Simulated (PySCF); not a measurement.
**RPA@PBE0/def2-SVPD (max memory mb 1860) run of H4MgN2 (Mg(NH2)2)**

What is the vertical ionisation energy of H4MgN2 (Mg(NH2)2) at RPA@PBE0/def2-SVPD (max memory mb 1860)? The job is set up through a Python script.

The results are computed with PySCF 2.14.0.

## (1) The structure to begin with

The species is H4MgN2 (7 atoms), typed as a singlet with charge 0. SMILES: `[NH2][Mg][NH2]`. The shape comes from GFN1-xTB, which is rough for such elements, and wasn't checked as a minimum.

Bond lengths: Mg1–N2 1.920 Å, Mg1–N5 1.920 Å, N2–H3 1.014 Å, N2–H4 1.017 Å, N5–H6 1.016 Å, N5–H7 1.014 Å. Angles: N2–Mg1–N5 141.7°, Mg1–N2–H3 114.0°, Mg1–N2–H4 107.1°, Mg1–N5–H6 107.9°, Mg1–N5–H7 113.5°, H3–N2–H4 105.3°, H6–N5–H7 105.3°.

## (2) A single-point energy at RPA@PBE0/def2-SVPD (max memory mb 1860)

Input file start.xyz:

```xyz
7
H4MgN2
Mg    -0.223650     0.286500    -0.000720
N      0.287850    -0.092030     1.810570
H      0.314170     0.724620     2.411120
H     -0.431690    -0.692020     2.204970
N      0.070450    -0.303550    -1.804360
H      0.740990     0.327400    -2.234660
H     -0.758130    -0.250920    -2.386910
```

Input file run.py:

```python
from pyscf import gto, dft
from pyscf.gw.rpa import RPA

mol = gto.M(
    atom='start.xyz',
    max_memory=1860,
    verbose=3,
    basis='def2-svpd',
)

mf = dft.RKS(mol, xc='pbe0')
mf.grids.level = 4
mf.conv_tol = 1e-10
mf.kernel()
if not mf.converged:
    mf = mf.newton().run(mf.mo_coeff, mf.mo_occ)

rpa = RPA(mf, frozen=3)
rpa.kernel()
e_exx = mf.to_hf().energy_tot(mf.make_rdm1())
etot = e_exx + rpa.e_corr
print('E(%s) = %.9f' % ('PBE0', etot))
```

Started as:

```bash
$ OMP_NUM_THREADS=1 python run.py
```

The log of the run:

```text
converged SCF energy = -311.628048271523
E(RPA) = -311.009699416841  E_corr = -0.612344794252455  E_hf = -310.397354622589
E(PBE0) = -311.300838997
```

Run time: 30 s. Hardware: 1 thread of Intel Xeon 6975P-C (Granite Rapids), shared host; peak memory 0.45 GiB.

## (3) The doublet cation at the same level

Input file job.py:

```python
from pyscf import gto, dft
from pyscf.gw.urpa import URPA

molecule = gto.M(
    atom='''
Mg    -0.422637     0.541407    -0.001361
N      0.543958    -0.173911     3.421481
H      0.593695     1.369333     4.556356
H     -0.815776    -1.307728     4.166789
N      0.133131    -0.573626    -3.409746
H      1.400268     0.618696    -4.222895
H     -1.432658    -0.474170    -4.510606
''',
    unit='bohr',
    basis='def2-svpd',
    spin=1,
    max_memory=1860,
    verbose=3,
    charge=1,
)

mf = dft.UKS(molecule)
mf.xc = 'pbe0'
mf.conv_tol = 1e-10
mf.grids.level = 4
mf.kernel()
if not mf.converged:
    mf = mf.newton().run(mf.mo_coeff, mf.mo_occ)

rpa = URPA(mf, frozen=3)
rpa.kernel()
e_exx = mf.to_hf().energy_tot(mf.make_rdm1())
energy = e_exx + rpa.e_corr
print(f'total energy: {energy:.8f} hartree')
```

Started as:

```bash
$ OMP_NUM_THREADS=1 python job.py
```

The log of the run:

```text
converged SCF energy = -311.318058520142  <S^2> = 0.79241054  2S+1 = 2.0419702
E(URPA) = -310.702253505273  E_corr = -0.603756270086926  E_hf = -310.098497235186
total energy: -310.99303383 hartree
```

Wall time 65 s (1 thread of Intel Xeon 6975P-C (Granite Rapids), shared host); peak memory 0.45 GiB.

## (4) Summary of results

At RPA@PBE0/def2-SVPD (max memory mb 1860), 3 core orbitals frozen:

| quantity | value |
| --- | --- |
| singlet H4MgN2: total energy | -311.30084 Eh |
| singlet H4MgN2: dipole moment (PBE0 Kohn–Sham density) | 3.92 D |
| singlet H4MgN2: HOMO energy (PBE0 Kohn–Sham orbitals) | -6.45 eV |
| singlet H4MgN2: LUMO energy (PBE0 Kohn–Sham orbitals) | -1.49 eV |
| singlet H4MgN2: HOMO–LUMO gap (PBE0 Kohn–Sham orbitals) | 4.97 eV |
| singlet H4MgN2: RPA correlation energy (valence) | -612.3 mEh |
| doublet cation: total energy | -310.99303 Eh |
| doublet cation: HOMO energy (PBE0 Kohn–Sham orbitals) (highest over α and β) | -11.90 eV |
| doublet cation: LUMO energy (PBE0 Kohn–Sham orbitals) (lowest over α and β) | -10.48 eV |
| doublet cation: RPA correlation energy (valence) | -603.8 mEh |
| doublet cation: ⟨S²⟩ | 0.792 |
| vertical ionisation energy (to the doublet cation) | 8.376 eV |

In words: Removing an electron at fixed nuclei costs 8.38 eV (193 kcal/mol). Mulliken charges (doublet cation) of the mean-field density run from -0.17 on N2 to +1.23 on Mg1; in a basis this large or diffuse they mean little.
